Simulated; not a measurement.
in.yaml

```yaml
crystal:
  periodic: [false, false, false]
  atoms:
    - {symbol: Al, position_ang: [0.000000, -0.098257, -0.353338]}
    - {symbol: H, position_ang: [0.000000, 4.428431, 7.036623]}
    - {symbol: H, position_ang: [0.000000, -1.798191, 2.421858]}
basis:
  gaussian: {orbitals: STO-3G}
total_charge: 1
magnetization: {spin_polarized: false, initial_magnetization: 2}
correlation: {method: ccsdt_q_b, electrons: outside_noble_gas}
```

```sh
$ dft run in.yaml --threads 1 --pin off --events-out ev --progress --plain --max-ram 2393MiB
```

Problem. One thing in this input was set wrong on purpose, beside settings that are merely unusual. What is the gravest fault, and what does the program do?

Solution. Coordinates in the wrong unit (values in bohr typed as Å, so distances are 1.89 times too long). How the run ends: converged.
```
149 factors; integrals over basis functions are off by at most 2.0e-8 eV
mean field evaluation 1: about -6525.5450 eV, gradient 3.1e0 eV
mean field evaluation 2: about -6525.5461 eV, gradient 3.1e0 eV
mean field evaluation 4: about -6525.6541 eV, gradient 2.3e-1 eV
mean field evaluation 8: about -6525.6549 eV, gradient 3.8e-7 eV
mean field -6525.65492632 eV, -239.8133952945 hartree, gradient 3.8e-7 eV, S^2 2.000000; 0 other end points of the search recorded, 0 dependent functions left out
mean field evaluation 16: about -6525.6551 eV, gradient 4.5e-2 eV
5 core orbitals not correlated: weight in the atoms' cores, before any rotation towards them, 1.000 or more for the frozen orbitals, at most 0.000 for the correlated occupied ones
reference -6525.65492632 eV, -239.8133952945 hartree; 3, 1 occupied and 3, 5 virtual orbitals, 149 factors
second order -0.60103252 eV of doubles, -0.00002570 eV of singles
cycle   1  -0.86579360 eV  change   -2.6e-1 eV  update   5.9e-2
cycle   2  -1.05370186 eV  change   -1.9e-1 eV  update   2.4e-2
cycle   3  -1.04736342 eV  change    6.3e-3 eV  update   6.5e-4
cycle   4  -1.05321148 eV  change   -5.8e-3 eV  update   3.8e-4
cycle   5  -1.04753879 eV  change    5.7e-3 eV  update   4.9e-4
cycle   6  -1.05051696 eV  change   -3.0e-3 eV  update   2.8e-4
cycle   7  -1.04936299 eV  change    1.2e-3 eV  update   1.2e-4
cycle   8  -1.04961616 eV  change   -2.5e-4 eV  update   3.1e-5
cycle   9  -1.04959634 eV  change    2.0e-5 eV  update   2.7e-6
cycle  10  -1.04959587 eV  change    4.7e-7 eV  update   9.8e-8
cycle  11  -1.04959586 eV  change    1.1e-8 eV  update   1.9e-8
perturbative correction 0.00000000 eV, 0.0000000000 hartree
Total energy: -6526.70452218 eV, -239.8519672307 hartree
```

Cost: the calculation behind this (3 atoms in its input) took 0.87 s of wall time on one thread of Intel Xeon Platinum 8259CL. The host was shared, so the time is rough. The program was a development build.
